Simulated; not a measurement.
Species: P2, net charge 0, triplet state. 
Structure (B3LYP-D3(BJ)/def2-TZVP minimum search):
```xyz
2

P      0.0000     0.0000    -1.0351
P      0.0000     0.0000     1.0351
```
Charge 0, spin multiplicity 3.

Basis-set convergence of Hartree-Fock and MP2 correlation energies (hartree) with the program. Frozen core in correlated methods unless marked; unrestricted references for open shells; no spin-orbit coupling. Non-relativistic.

The UHF reference is spin-contaminated (<S^2> 0.58 over the pure value in the largest basis). The T1 diagnostic of CCSD in the largest basis is 0.081, which is high, so single-reference correlation energies for this state are less sure than usual. The program attaches cautions to coupled-cluster runs of this state: large difference, large orbital response, other roots.

| basis | functions | E(HF) | E(corr, MP2) |
|---|---|---|---|
| aug-cc-pV(D+d)Z | 64 | -681.42959 | -0.16442 |
| aug-cc-pV(T+d)Z | 110 | -681.44882 | -0.20574 |
| aug-cc-pV(Q+d)Z | 178 | (withheld) | (withheld) |

Problem. Complete the blanks.

Solution. 
- aug-cc-pV(Q+d)Z, E(HF): -681.45372
- aug-cc-pV(Q+d)Z, E(corr, MP2): -0.22123
